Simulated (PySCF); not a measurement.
Species: C4H4O2.
Numbering: `[O:1]=[CH:2][C:3]1=[CH:4][O:5][CH2:6]1` (hydrogens: H7 on C2; H8 on C4; H9, H10 on C6)

Geometry (PBE0-D3(BJ)/def2-SVP, Å), atoms numbered from 1 in this order:
```xyz
10
C4H4O2 angstrom
O      2.312   -0.895    0.107
C      1.713    0.139    0.308
C      0.288    0.293    0.159
C     -0.648    1.265    0.304
O     -1.741    0.554   -0.036
C     -0.857   -0.597   -0.239
H      2.247    1.068    0.634
H     -0.719    2.319    0.585
H     -0.897   -0.931   -1.286
H     -1.126   -1.412    0.448
```

Computed with PBE0-D3(BJ)/def2-SVP geometry optimisation, gas phase in PySCF 2.14.0.

Take the most abundant isotopes and a rigid rotor. The values belong to one conformer with, in the numbering `[O:1]=[CH:2][C:3]1=[CH:4][O:5][CH2:6]1`, O1–C2–C3–C4 180°.

Task: What are A, B and C (MHz)?

Result: Ia = 41.56, Ib = 205.66, Ic = 243.90 u·Å²; 505379 MHz·u·Å²/I gives A = 12161, B = 2457, C = 2072 MHz.

Task: What kind of rotor is it?

Result: A near-prolate asymmetric top; Ray's κ = -0.924.

Task: What does the inertial defect say?

Result: Not planar: Δ = Ic − Ia − Ib = -3.32 u·Å². For a rigid frame Δ = −2 Σ m c², so Σ m c² = 1.66 u·Å² lies off the ab plane, practically all of it from hydrogen. The atom farthest from that plane is 0.91 Å away.

Task: Give the other two planar moments, Paa and Pbb, and the rms extents of the mass along the axes.

Result: Paa = Σ m a² = (Ib + Ic − Ia)/2 = 204.00 and Pbb = Σ m b² = (Ia + Ic − Ib)/2 = 39.90 u·Å². With the mass M = 84.02 u, the rms extents √(P/M) along a, b and c are 1.56, 0.69, 0.14 Å.

Task: Where do the levels up to J = 2 lie, in K?

Result: Above 0(0,0), as E/k:
J = 1: 1(0,1) 0.217, 1(1,1) 0.683, 1(1,0) 0.702
J = 2: 2(0,2) 0.652, 2(1,2) 1.099, 2(1,1) 1.155, 2(2,1) 2.552, 2(2,0) 2.552
The levels of one J sum to (2J + 1)J(J + 1)(A + B + C)/3.

Task: Which lines would a microwave search look for?

Result: The dipole components are |μa| = 2.27 D, |μb| = 1.22 D, |μc| = 0.00 D; the mirror of this Cs structure is the ab plane, so μc vanishes by symmetry (the 0.01 D computed is a residue) and there are no c-type lines. The squared components, which scale the intensities, stand as 1.00 : 0.29 (a : b). Some lines, for components of 0.1 D or more:

```json
{"type": "a", "branch": "Q", "J(Ka,Kc)": "1(1,0) ← 1(1,1)", "MHz": "385", "lower level (cm⁻¹)": "0.475"}
{"type": "a", "branch": "Q", "J(Ka,Kc)": "2(1,1) ← 2(1,2)", "MHz": "1156", "lower level (cm⁻¹)": "0.764"}
{"type": "a", "branch": "R", "J(Ka,Kc)": "1(0,1) ← 0(0,0)", "MHz": "4529", "lower level (cm⁻¹)": "0.000"}
{"type": "a", "branch": "R", "J(Ka,Kc)": "2(1,2) ← 1(1,1)", "MHz": "8674", "lower level (cm⁻¹)": "0.475"}
{"type": "a", "branch": "R", "J(Ka,Kc)": "2(0,2) ← 1(0,1)", "MHz": "9048", "lower level (cm⁻¹)": "0.151"}
{"type": "a", "branch": "R", "J(Ka,Kc)": "2(1,1) ← 1(1,0)", "MHz": "9444", "lower level (cm⁻¹)": "0.488"}
{"type": "b", "branch": "Q", "J(Ka,Kc)": "1(1,0) ← 1(0,1)", "MHz": "10089", "lower level (cm⁻¹)": "0.151"}
{"type": "b", "branch": "Q", "J(Ka,Kc)": "2(1,1) ← 2(0,2)", "MHz": "10485", "lower level (cm⁻¹)": "0.453"}
{"type": "b", "branch": "R", "J(Ka,Kc)": "1(1,1) ← 0(0,0)", "MHz": "14233", "lower level (cm⁻¹)": "0.000"}
{"type": "b", "branch": "R", "J(Ka,Kc)": "2(1,2) ← 1(0,1)", "MHz": "18377", "lower level (cm⁻¹)": "0.151"}
{"type": "b", "branch": "Q", "J(Ka,Kc)": "2(2,0) ← 2(1,1)", "MHz": "29122", "lower level (cm⁻¹)": "0.803"}
{"type": "b", "branch": "Q", "J(Ka,Kc)": "2(2,1) ← 2(1,2)", "MHz": "30266", "lower level (cm⁻¹)": "0.764"}
{"type": "b", "branch": "R", "J(Ka,Kc)": "2(2,1) ← 1(1,0)", "MHz": "38555", "lower level (cm⁻¹)": "0.488"}
{"type": "b", "branch": "R", "J(Ka,Kc)": "2(2,0) ← 1(1,1)", "MHz": "38951", "lower level (cm⁻¹)": "0.475"}
```

Task: Estimate the classical rotational partition function at 25 K, 50 K and 100 K.

Result: Point group Cs, symmetry number σ = 1; q = (√π/σ)·√((kT/h)³/(ABC)), k/h = 20836.6 MHz/K: 2680 at 25 K, 7570 at 50 K, 21400 at 100 K.

No PBE0-D3(BJ)/def2-SVP frequencies stand behind this structure, so it isn't proved a minimum. Constants of a rigid frame at the computed geometry: no zero-point averaging, no centrifugal distortion.

Run time: the PBE0-D3(BJ)/def2-SVP geometry optimisation behind this (10 atoms in its input) took 17 s (wall time) on one thread of Arm Neoverse V2, with a peak memory of 0.45 GiB. The host was shared with other jobs, which can slow a run.
